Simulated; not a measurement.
# Molecular dynamics of AlH₃O₂

Input file:

```yaml
crystal:
  periodic: [false, false, false]
  atoms:
    - { symbol: Al, position_ang: [0.1876, 0.1941, 0.2127] }
    - { symbol: H, position_ang: [0.0232, -1.5656, -0.7261] }
    - { symbol: O, position_ang: [1.5054, -0.6413, 0.6139] }
    - { symbol: H, position_ang: [0.8167, -1.3921, -0.1632] }
    - { symbol: O, position_ang: [-0.9157, 1.3944, 0.1105] }
    - { symbol: H, position_ang: [-1.6172, 2.0105, -0.0479] }
magnetization:
  spin_polarized: true
basis:
  gaussian: { orbitals: cc-pVDZ }
hamiltonian:
  xc: pbe
md:
  timestep: 0.5
  n_steps: 150
  ensemble: nve
  temperature: 300.0
  initial_velocities: maxwell_boltzmann
  seed: 243357
```

Launched with:

```bash
$ dft run input.yaml --threads 1 --pin off --max-ram 2048MiB --backend cpu --events-out ev --progress --plain --runs-dir out
```

It starts from a rough guess of a transition structure, not a stationary point.

Output, in part (one step line in 3, the closing report, with atoms numbered from 0):

```
md step     0: t =     0.00 fs  T =   300.0 K  F+E_penalty+E_count = -10731.31346948 eV  E_kin = 0.155112 eV  conserved = -10731.15835748 eV  (27 SCF iters)
md step     3: t =     1.50 fs  T =   437.5 K  F+E_penalty+E_count = -10731.38364608 eV  E_kin = 0.226227 eV  conserved = -10731.15741919 eV  (32 SCF iters)
md step     6: t =     3.00 fs  T =   762.1 K  F+E_penalty+E_count = -10731.55078333 eV  E_kin = 0.394029 eV  conserved = -10731.15675470 eV  (32 SCF iters)
md step     9: t =     4.50 fs  T =  1397.5 K  F+E_penalty+E_count = -10731.88178234 eV  E_kin = 0.722562 eV  conserved = -10731.15922015 eV  (30 SCF iters)
md step    12: t =     6.00 fs  T =  1858.9 K  F+E_penalty+E_count = -10732.12116930 eV  E_kin = 0.961120 eV  conserved = -10731.16004913 eV  (30 SCF iters)
md step    15: t =     7.50 fs  T =  2302.6 K  F+E_penalty+E_count = -10732.34637294 eV  E_kin = 1.190557 eV  conserved = -10731.15581633 eV  (28 SCF iters)
md step    18: t =     9.00 fs  T =  3267.9 K  F+E_penalty+E_count = -10732.85296666 eV  E_kin = 1.689659 eV  conserved = -10731.16330741 eV  (28 SCF iters)
md step    21: t =    10.50 fs  T =  3494.5 K  F+E_penalty+E_count = -10732.96679605 eV  E_kin = 1.806801 eV  conserved = -10731.15999470 eV  (29 SCF iters)
md step    24: t =    12.00 fs  T =  3429.4 K  F+E_penalty+E_count = -10732.93152086 eV  E_kin = 1.773161 eV  conserved = -10731.15836034 eV  (27 SCF iters)
md step    27: t =    13.50 fs  T =  3548.9 K  F+E_penalty+E_count = -10732.99434889 eV  E_kin = 1.834933 eV  conserved = -10731.15941596 eV  (26 SCF iters)
md step    30: t =    15.00 fs  T =  3602.3 K  F+E_penalty+E_count = -10733.02391137 eV  E_kin = 1.862536 eV  conserved = -10731.16137555 eV  (26 SCF iters)
md step    33: t =    16.50 fs  T =  3309.8 K  F+E_penalty+E_count = -10732.86862777 eV  E_kin = 1.711293 eV  conserved = -10731.15733455 eV  (29 SCF iters)
md step    36: t =    18.00 fs  T =  3287.2 K  F+E_penalty+E_count = -10732.86209183 eV  E_kin = 1.699635 eV  conserved = -10731.16245706 eV  (29 SCF iters)
md step    39: t =    19.50 fs  T =  2789.6 K  F+E_penalty+E_count = -10732.60203298 eV  E_kin = 1.442322 eV  conserved = -10731.15971093 eV  (29 SCF iters)
md step    42: t =    21.00 fs  T =  2092.7 K  F+E_penalty+E_count = -10732.23893472 eV  E_kin = 1.082025 eV  conserved = -10731.15690973 eV  (30 SCF iters)
md step    45: t =    22.50 fs  T =  1887.9 K  F+E_penalty+E_count = -10732.13384162 eV  E_kin = 0.976124 eV  conserved = -10731.15771764 eV  (30 SCF iters)
md step    48: t =    24.00 fs  T =  1977.8 K  F+E_penalty+E_count = -10732.18354299 eV  E_kin = 1.022599 eV  conserved = -10731.16094379 eV  (29 SCF iters)
md step    51: t =    25.50 fs  T =  1804.2 K  F+E_penalty+E_count = -10732.08957026 eV  E_kin = 0.932834 eV  conserved = -10731.15673654 eV  (30 SCF iters)
md step    54: t =    27.00 fs  T =  2196.0 K  F+E_penalty+E_count = -10732.29576873 eV  E_kin = 1.135413 eV  conserved = -10731.16035571 eV  (30 SCF iters)
md step    57: t =    28.50 fs  T =  2645.1 K  F+E_penalty+E_count = -10732.52837376 eV  E_kin = 1.367604 eV  conserved = -10731.16076997 eV  (27 SCF iters)
md step    60: t =    30.00 fs  T =  2726.6 K  F+E_penalty+E_count = -10732.56844606 eV  E_kin = 1.409736 eV  conserved = -10731.15871050 eV  (27 SCF iters)
md step    63: t =    31.50 fs  T =  2925.2 K  F+E_penalty+E_count = -10732.67086411 eV  E_kin = 1.512432 eV  conserved = -10731.15843182 eV  (27 SCF iters)
md step    66: t =    33.00 fs  T =  3323.8 K  F+E_penalty+E_count = -10732.87850094 eV  E_kin = 1.718534 eV  conserved = -10731.15996663 eV  (29 SCF iters)
md step    69: t =    34.50 fs  T =  3641.5 K  F+E_penalty+E_count = -10733.04123308 eV  E_kin = 1.882805 eV  conserved = -10731.15842838 eV  (29 SCF iters)
md step    72: t =    36.00 fs  T =  4286.8 K  F+E_penalty+E_count = -10733.37831234 eV  E_kin = 2.216442 eV  conserved = -10731.16187072 eV  (27 SCF iters)
md step    75: t =    37.50 fs  T =  4630.8 K  F+E_penalty+E_count = -10733.55669240 eV  E_kin = 2.394326 eV  conserved = -10731.16236661 eV  (28 SCF iters)
md step    78: t =    39.00 fs  T =  4302.5 K  F+E_penalty+E_count = -10733.38263206 eV  E_kin = 2.224543 eV  conserved = -10731.15808892 eV  (28 SCF iters)
md step    81: t =    40.50 fs  T =  4189.4 K  F+E_penalty+E_count = -10733.32426592 eV  E_kin = 2.166083 eV  conserved = -10731.15818329 eV  (29 SCF iters)
md step    84: t =    42.00 fs  T =  4276.0 K  F+E_penalty+E_count = -10733.37171267 eV  E_kin = 2.210854 eV  conserved = -10731.16085877 eV  (29 SCF iters)
md step    87: t =    43.50 fs  T =  3987.3 K  F+E_penalty+E_count = -10733.22058080 eV  E_kin = 2.061606 eV  conserved = -10731.15897515 eV  (28 SCF iters)
md step    90: t =    45.00 fs  T =  3955.1 K  F+E_penalty+E_count = -10733.20293767 eV  E_kin = 2.044951 eV  conserved = -10731.15798686 eV  (28 SCF iters)
md step    93: t =    46.50 fs  T =  4300.6 K  F+E_penalty+E_count = -10733.38550305 eV  E_kin = 2.223598 eV  conserved = -10731.16190495 eV  (28 SCF iters)
md step    96: t =    48.00 fs  T =  4133.9 K  F+E_penalty+E_count = -10733.29639470 eV  E_kin = 2.137393 eV  conserved = -10731.15900207 eV  (28 SCF iters)
md step    99: t =    49.50 fs  T =  3933.0 K  F+E_penalty+E_count = -10733.19333887 eV  E_kin = 2.033502 eV  conserved = -10731.15983677 eV  (28 SCF iters)
md step   102: t =    51.00 fs  T =  3606.9 K  F+E_penalty+E_count = -10733.02593449 eV  E_kin = 1.864901 eV  conserved = -10731.16103381 eV  (28 SCF iters)
md step   105: t =    52.50 fs  T =  2947.8 K  F+E_penalty+E_count = -10732.68297852 eV  E_kin = 1.524112 eV  conserved = -10731.15886649 eV  (27 SCF iters)
md step   108: t =    54.00 fs  T =  2729.5 K  F+E_penalty+E_count = -10732.56794733 eV  E_kin = 1.411256 eV  conserved = -10731.15669114 eV  (27 SCF iters)
md step   111: t =    55.50 fs  T =  3108.1 K  F+E_penalty+E_count = -10732.77106240 eV  E_kin = 1.606998 eV  conserved = -10731.16406437 eV  (26 SCF iters)
md step   114: t =    57.00 fs  T =  2683.3 K  F+E_penalty+E_count = -10732.54630615 eV  E_kin = 1.387361 eV  conserved = -10731.15894499 eV  (27 SCF iters)
md step   117: t =    58.50 fs  T =  2257.0 K  F+E_penalty+E_count = -10732.32443628 eV  E_kin = 1.166948 eV  conserved = -10731.15748816 eV  (27 SCF iters)
md step   120: t =    60.00 fs  T =  2229.0 K  F+E_penalty+E_count = -10732.31175775 eV  E_kin = 1.152478 eV  conserved = -10731.15927928 eV  (28 SCF iters)
md step   123: t =    61.50 fs  T =  2146.2 K  F+E_penalty+E_count = -10732.27078686 eV  E_kin = 1.109651 eV  conserved = -10731.16113541 eV  (28 SCF iters)
md step   126: t =    63.00 fs  T =  1908.4 K  F+E_penalty+E_count = -10732.14210763 eV  E_kin = 0.986713 eV  conserved = -10731.15539421 eV  (29 SCF iters)
md step   129: t =    64.50 fs  T =  2300.0 K  F+E_penalty+E_count = -10732.35116631 eV  E_kin = 1.189170 eV  conserved = -10731.16199591 eV  (28 SCF iters)
md step   132: t =    66.00 fs  T =  2323.8 K  F+E_penalty+E_count = -10732.36051010 eV  E_kin = 1.201476 eV  conserved = -10731.15903420 eV  (27 SCF iters)
md step   135: t =    67.50 fs  T =  2270.3 K  F+E_penalty+E_count = -10732.33247043 eV  E_kin = 1.173852 eV  conserved = -10731.15861843 eV  (27 SCF iters)
md step   138: t =    69.00 fs  T =  2328.3 K  F+E_penalty+E_count = -10732.36331835 eV  E_kin = 1.203827 eV  conserved = -10731.15949088 eV  (27 SCF iters)
md step   141: t =    70.50 fs  T =  2251.5 K  F+E_penalty+E_count = -10732.32544796 eV  E_kin = 1.164124 eV  conserved = -10731.16132403 eV  (28 SCF iters)
md step   144: t =    72.00 fs  T =  1929.3 K  F+E_penalty+E_count = -10732.15298858 eV  E_kin = 0.997505 eV  conserved = -10731.15548399 eV  (28 SCF iters)
md step   147: t =    73.50 fs  T =  2283.0 K  F+E_penalty+E_count = -10732.34307818 eV  E_kin = 1.180406 eV  conserved = -10731.16267232 eV  (26 SCF iters)
md step   150: t =    75.00 fs  T =  2202.4 K  F+E_penalty+E_count = -10732.29920087 eV  E_kin = 1.138728 eV  conserved = -10731.16047331 eV  (30 SCF iters)
Total energy: -10732.29924176 eV, -394.4047225208 hartree
Atom 0 at    -0.166176    -0.276218    -0.168387 Å, force     1.961611     2.724019     2.456899 eV/Å
Atom 1 at    -1.270535    -1.222026    -0.973004 Å, force     0.721533     0.270698     0.402850 eV/Å
Atom 2 at     1.433701    -0.033889     0.846701 Å, force     0.597300    -1.928552    -0.664215 eV/Å
Atom 3 at     2.317506    -0.488687     1.112767 Å, force    -1.935958     0.256544    -0.862356 eV/Å
Atom 4 at    -0.374058     1.495271     0.460417 Å, force    -0.473425    -0.302080    -2.372210 eV/Å
Atom 5 at     0.186442     2.110857    -0.125160 Å, force    -0.871061    -1.020630     1.039032 eV/Å
Dipole moment:     0.211275    -0.409037    -0.397047 e Å
```

The run went to its last step. The conserved energy stayed within 0.96 meV per atom of its start (net change -0.35 meV per atom), so the integration is sound. The system heated up, since it started high on the potential surface and ran downhill. A run of 0.075 ps of so small a system gives no equilibrium averages. The orbitals stay closed-shell, which can raise the energy where a bond breaks towards radicals; this wasn't checked here.

The step under study would form H2–H4 and break Al1–H2, O3–H4. These pairs go: H2–H4 0.99 → 4.21 Å, Al1–H2 2.00 → 1.66 Å, O3–H4 1.28 → 1.03 Å. In the last frame they stand as before the step (other bonds may differ from the relaxed reactants and products). Also parted: Al1–H4 1.75 → 2.80 Å. It ends as one piece, AlH3O2. Pairs count as bonded within 1.25 times the sum of covalent radii (0.12 Å more for H–H).

Last frame:

```xyz
6
Properties=species:S:1:pos:R:3
Al -0.166 -0.276 -0.168
H -1.270 -1.222 -0.973
O 1.434 -0.034 0.847
H 2.317 -0.489 1.113
O -0.374 1.495 0.460
H 0.186 2.111 -0.125
```

The run took 4.9 min on 1 thread of Arm Neoverse V1, with other jobs on the host, peak memory 0.11 GiB.
